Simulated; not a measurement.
Input for the program: R-CCSD(T)/aug-cc-pVDZ on CH7NO (a complex), monomers drawn apart or pushed together.

Input:
```yaml
crystal:
  periodic: [false, false, false]
  atoms:
    - {symbol: O, position_ang: [0.03629895, 0.48707082, 0.46075964]}
    - {symbol: H, position_ang: [-0.30128015, 0.52749047, 1.38019827]}
    - {symbol: H, position_ang: [-0.52079858, -0.15249446, 0.00807339]}
    - {symbol: C, position_ang: [0.35827981, -0.36309156, 3.63300599]}
    - {symbol: N, position_ang: [-0.57654661, 0.62406307, 3.08147354]}
    - {symbol: H, position_ang: [1.34195627, -0.20324257, 3.19210784]}
    - {symbol: H, position_ang: [0.03144634, -1.36276419, 3.34569567]}
    - {symbol: H, position_ang: [0.45513351, -0.33261924, 4.72412613]}
    - {symbol: H, position_ang: [-0.29664626, 1.56539396, 3.33184512]}
    - {symbol: H, position_ang: [-1.51100312, 0.48541107, 3.44722687]}
basis:
  gaussian:
    orbitals: aug-cc-pVDZ
magnetization: {spin_polarized: false}
correlation: {method: ccsd_t, electrons: outside_noble_gas}
scf: {lower_state_search: off}
```

The head of its log:

```
WARN dft: RAYON_NUM_THREADS=1 ignored (pool sized by the plan → 1); use --threads N
Functional definition: HF
these checks for a lower state are left out or cut short: stability, starts, cluster_reference, orbital_swaps, neighbouring_geometries, increment
integrals: 0.29 GiB planned
1270 factors; integrals over basis functions are off by at most 8.1e-4 eV
mean field: 0.30 GiB planned
mean field evaluation 1: about -4656.6480 eV, gradient 4.4e1 eV
mean field evaluation 2: about -4656.6478 eV, gradient 4.4e1 eV
mean field evaluation 4: about -4660.6211 eV, gradient 3.2e0 eV
mean field evaluation 8: about -4660.6558 eV, gradient 2.7e-4 eV
mean field -4660.65579679 eV, -171.2759414260 hartree, gradient 2.7e-6 eV, S^2 0.000000; 0 other end points of the search recorded, 0 dependent functions left out
3 core orbitals not correlated
reference -4660.65579679 eV, -171.2759414260 hartree; 11, 11 occupied and 118, 118 virtual orbitals, 1270 factors
```

Task: Predict the final total energy.

Result: -171.8979 hartree (reference determinant -171.2759, T1 diagnostic 0.011).
